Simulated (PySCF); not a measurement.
Molecule: `InChI=1S/C6H10/c1-4-6(3)5-2/h4-6H,1-2H2,3H3`.

Atom-mapped SMILES (the numbers label the heavy atoms): `[CH2:1]=[CH:2][CH:3]([CH3:4])[CH:5]=[CH2:6]`. Hydrogens are named by the atom that carries them. Ha(C1), Ha(C6) are cis to C3; Hb(C1), Hb(C6) are trans to C3.

Geometry PBE0-D3(BJ)/def2-SVP throughout; GIAO in PySCF 2.14.0 with density-fitted response routines, gas phase, one conformer, non-relativistic; equivalent atoms averaged; functional PBE0.

(1) How do the absolute shieldings σ depend on the basis set? (ppm; last column core-seconds on shared hosts with different chips, so compare them loosely)

(2) Which nucleus moves most, in ppm?

(3) Taking the largest basis, def2-TZVP (246 functions), as the yardstick, rank the others by their worst heavy-atom deviation.

Answers

(1) 
```csv
basis set,functions,C2/C5,C1/C6,C3,C4,H(C2)/H(C5),Hb(C1)/Hb(C6),Ha(C1)/Ha(C6),H(C3),H(C4),core-s
STO-3G,40,120.4,130.3,195.5,214.0,27.37,27.39,27.53,30.29,31.56,2.5
6-31G,74,59.7,86.8,155.8,181.5,26.35,27.22,27.05,29.63,31.29,4.8
6-31G*,104,57.7,83.9,151.9,177.1,26.06,26.92,26.81,29.05,30.80,10
def2-SVP,134,51.2,80.5,151.0,176.7,25.61,26.33,26.18,28.68,30.29,16
pcSseg-1,152,32.1,64.0,138.5,166.8,25.43,26.00,25.95,28.64,30.14,16
"6-311+G(2d,p)",222,35.7,69.2,140.4,169.8,25.55,26.30,26.23,28.66,30.43,31
def2-TZVP,246,34.5,68.4,139.4,169.2,25.50,26.27,26.18,28.57,30.38,38
```

(2) C2/C5 (alkene CH): from 32.1 ppm with pcSseg-1 to 120.4 ppm with STO-3G. The smallest spread is 1.39 ppm, at Hb(C1)/Hb(C6). Proton shifts span only some 12 ppm, so a few tenths of a ppm matter as much there as several ppm in carbon.

(3) 6-311+G(2d,p) 1.2 ppm (222 functions), pcSseg-1 4.4 ppm (152 functions), def2-SVP 16.7 ppm (134 functions), 6-31G* 23.3 ppm (104 functions), 6-31G 25.2 ppm (74 functions), STO-3G 85.9 ppm (40 functions).

A small basis that lands close on one nucleus may do so by chance; judge by the trend and by all nuclei.
